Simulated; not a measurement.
# Ge₂H, quartet: vertical spin and charge gaps

Geometry (PBE0/def2-TZVP stationary point for this spin, not checked as a minimum):

```xyz
3

Ge    0.0000   -0.0423    1.2192
Ge    0.0000    0.0219   -1.2431
H     0.0000    1.4680    1.7249
```

Basis cc-pVDZ. Only valence electrons are correlated (noble-gas cores and the filled d shells of p-block atoms frozen). Prefix R: restricted or restricted open-shell reference; prefix U: unrestricted. Active spaces: valence = (9e, 9o) chosen from the atoms' valence shells. No spin–orbit coupling is included, and no scalar relativity.

Gaps are energies of the second state less the first, at fixed atoms, for a selection of the levels run; each method lands on the state that its own search finds for that charge and spin.

Unrestricted rows (U, and Kohn–Sham where it breaks symmetry) aren't spin-pure: their determinants' ⟨S²⟩ exceeds S(S+1) by up to 0.35, so they mix in states of higher spin. HF rows: UHF is the lowest solution found. Coupled cluster chose its determinant by a search with trial CCSD, here up to 0.16 eV above the lowest Hartree–Fock solution of its kind, and MP2 stands on that determinant too. For open shells CISD is restricted-active-space CI with the open shells as a complete middle space. A value is left out where its run failed or describes another state than the reference as far as symmetry and spin tell, or, spin-broken singlets apart, can't be checked.

Doublet less quartet: -0.397 eV at UCCSDT(Q).

```tsv
level	gap (eV)	error (meV)	⟨S²⟩ where 0.1 over S(S+1) (first / second)
UMP2	-0.115	282	– / 1.10
UCCSD	-0.314	83	– / 1.10
UCCSD(T)	-0.362	35	– / 1.10
UCCSDT	-0.382	15	– / 1.10
CASSCF (valence space)	-0.395	2	– / –
MRCISD (valence space)	-0.404	-7	– / –
PBE	-0.474	-77	– / –
B3LYP	-0.515	-118	– / –
B2PLYP	-0.432	-35	– / 0.97
RPA-PBE	-0.512	-115	– / –
```

Removing an electron, to the triplet: 6.963 eV at UCCSDT(Q).

```
                   level  gap (eV)  error (meV)
                     UHF     6.677         -286
                    UMP2     7.061           98
                    CISD     6.977           14
                   UCCSD     6.973           10
                UCCSD(T)     6.975           12
                 BCCD(T)     6.969            6
                  UCCSDT     6.964            1
  CASSCF (valence space)     6.298         -665
  NEVPT2 (valence space)     6.794         -169
  MRCISD (valence space)     6.879          -84
MRCISD+Q (valence space)     6.957           -6
                     PBE     7.058           95
                  revPBE     7.020           57
                  r2SCAN     7.252          289
                    PBE0     7.182          219
                   B3LYP     7.085          122
                 wB97M-V     7.068          105
                  B2PLYP     7.005           42
                 RPA-PBE     7.037           74
```

In so small a basis the reference is far from its limit while semilocal and hybrid functionals are nearer theirs (RPA and double hybrids share part of the reference's basis error), so the functionals' errors here hold much of the reference's basis and frozen-core error, which can add to them or hide them.

Full CI isn't at hand for all of this; UCCSDT(Q) serves as the reference, and is uncertain by the last step of the cluster series or more. The frozen core follows each run's orbitals, which can shift R against U totals by a few meV for light atoms and by up to 0.1 eV past Ca.

Cost: 123 timed runs behind this (inputs of 3 atoms) took 1.6 s to 2.4 min of wall time each (median 7.5 s), on one thread of Arm Neoverse V2. Of these: B3LYP/cc-pVDZ (7 runs), 2.5 to 11 s each; PBE/cc-pVDZ (7 runs), 1.9 to 11 s each; revPBE/cc-pVDZ (2 runs), 3.4 to 4 s each; r2SCAN/cc-pVDZ (7 runs), 4.5 to 38 s each; CCSD(T)/cc-pVDZ (14 runs), 2.8 to 87 s each; CCSDT(Q)/cc-pVDZ (13 runs), 9 s to 2.4 min each. Launch command: `dft run in.yaml --threads 1 --pin off --events-out ev --progress --plain --max-ram 2393MiB`. The times give a sense of scale, and aren't a controlled comparison. The hosts were shared with other jobs. The program was a development build.
